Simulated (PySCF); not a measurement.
Caution: the restricted solution is unstable towards spin-unrestricted or complex orbitals, so a lower solution exists. The ground state of SH+ is a triplet (³Σ⁻); the closed-shell singlet computed here lies above it.

HS, SMILES `[SH+]` (charge 1, multiplicity 1)

The numbers are results of B3LYP-D3(BJ)/def2-TZVP in PySCF, not measurements.

```json
{
 "HOMO": "-16.79 eV",
 "LUMO": "-15.67 eV",
 "HOMO–LUMO gap": "1.12 eV",
 "total_energy": "-398.3243 Ha",
 "cost": "about 1.7 core-seconds (a rough figure)"
}
```

```xyz
2

S      0.6854     0.0000     0.0000
H     -0.6854     0.0000     0.0000
```
Charge +1, spin multiplicity 1.
